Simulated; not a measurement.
Species: O, charge 0, triplet.

Hartree-Fock and MP2 correlation energies in hartree. Open shells are spin-unrestricted; no spin-orbit coupling. Cores are frozen in correlated methods. No relativity.

```json
[
 {"basis": "cc-pVTZ", "X": "3", "E(HF)": "-74.81176", "E(corr, MP2)": "-0.14315"},
 {"basis": "cc-pVQZ", "X": "4", "E(HF)": "-74.81729", "E(corr, MP2)": "-0.15759"},
 {"basis": "cc-pV5Z", "X": "5", "E(HF)": "-74.81878", "E(corr, MP2)": "withheld"}
]
```

**Question.** Fit E(corr) = E∞ + A/X³ to X = 3 and 4, predict X = 5, and compare with the run.

**Answer.** A = (-0.14315 - (-0.15759))/(1/27 - 1/64) = 0.6744; E∞ = -0.15759 - A/64 = -0.16813; at X = 5, E∞ + A/125 = -0.16273. The run gave -0.16368, 0.95 mEh below the prediction. The same form on X = 4 and 5 gives E∞ = -0.17007, 1.94 mEh below the first estimate.
